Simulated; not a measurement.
Telling isomers of CH2FSi− apart by their spectra

These gas-phase data were calculated for one isomer of CH2FSi− at B3LYP-D3(BJ)/def2-SVPD (harmonic, unscaled wavenumbers; equilibrium rotational constants with average atomic masses):

| Property | Result |
| --- | --- |
| rotational constants | 25.71, 7.63, 5.884 GHz |
| all wavenumbers above 1500 cm⁻¹ | 3122, 3040 |

Candidates:

(1) `[H]/[C-]=[SiH]/F`, a singlet
(2) `C=[Si-]F`, a singlet
(3) `[H]/[Si-]=C/F`, a singlet

Task: Which structure fits?

Result: Candidate (2). No mode falls between 2000 and 2380 cm⁻¹, where the Si–H stretch of (1) would stand. 2 modes lie between 2750 and 3290 cm⁻¹, one for each C–H bond, while (3) has 1.

The same quantities for all candidates:

|  | rotational constants (GHz) | wavenumbers above 1500 cm⁻¹ | E above the lowest, B3LYP-D3(BJ)/def2-SVPD (kcal/mol) |
| --- | --- | --- | --- |
| (1) | 37.72, 6.972, 5.884 | 3038, 2019 | 43.4 |
| (2) | 25.71, 7.63, 5.884 | 3122, 3040 | 0.0 |
| (3) | 52.66, 5.279, 4.798 | 3080, 1875 | 51.2 |

Harmonic stretches to hydrogen usually lie a few per cent above observed fundamentals. Each candidate is one conformer. Programs: an electronic-structure code.

Time and hardware: 6 timed runs behind this (inputs of 5 atoms) needed 7.2 to 25 s of wall time each (median 16 s), on one thread of Intel Xeon Platinum 8488C (Sapphire Rapids). Launch command: `dft run input.yaml --threads 1 --pin off --max-ram 2610MiB --events-out events.jsonl --progress --plain --runs-dir runs`. The hosts were shared, and the program was a development build.
